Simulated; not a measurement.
## One elementary step

Start structure (SiH$_{5}$OF, closed shell), relaxed at PBE0-D4/def2-TZVP:

```
8
angstrom
Si -0.4301 0.6657 0.4298
F -0.2770 -0.9230 0.5021
H -0.5178 1.0542 -0.9892
H -1.6436 0.9915 1.2150
O 0.8926 1.4045 1.0290
H 0.3783 -2.1980 -1.7277
H 0.5459 -2.3789 -2.4325
H 1.0517 1.3840 1.9735
```

The step: SiH₃OF ([OH][SiH2][F]) + H₂ → SiH₄O ([OH][SiH3]) + HF; bonds formed: Si1–H7, F2–H6; bonds broken: Si1–F2, H6–H7. Basis: def2-TZVPP and def2-QZVPP; cores frozen in the correlated methods. Extrapolation: Hartree–Fock as exp(−7.88 √X), correlation as X^−2.97. Energies below are by CCSD(T) at an estimated basis limit (MP2 extrapolated from triple and quadruple zeta, plus CCSD(T) − MP2 in triple zeta).

(1) What are the electronic barrier and the energy of the step, from the start structure to the end structure? (To be estimated.)

The T1 diagnostic stays at or below 0.013.

Answers

(1) By the calculation: Barrier 254.1 kJ/mol; step energy 124.5 kJ/mol (uphill); reverse barrier, their difference, 129.6 kJ/mol. Barrier and step energy count from the start structure, the reverse barrier from the end structure.

The saddle point: One imaginary mode of 1045i cm⁻¹.
| pair | start (Å) | saddle (Å) | end (Å) |
| --- | --- | --- | --- |
| Si1–H7 | 4.29 | 1.70 | 1.50 |
| F2–H6 | 2.65 | 1.21 | 0.93 |
| Si1–F2 | 1.60 | 1.99 | 3.25 |
| H6–H7 | 0.75 | 0.97 | 1.85 |

Zero-point energy (harmonic, PBE0-D4): ZPE is 119.6 kJ/mol at the start and 128.7 kJ/mol at the saddle, so the barrier goes from 254.1 to 263.2 kJ/mol.

Labels in which every atom is bracketed show which atoms are joined, not bond orders.

For scale, one of the runs: CCSD(T)/def2-TZVPP, 174 basis functions (an equivalent command: `dft run in.yaml --threads 2`). Time: 22 s of wall clock on 2 CPU threads; the host was shared. Peak host memory: 1.6 GiB.
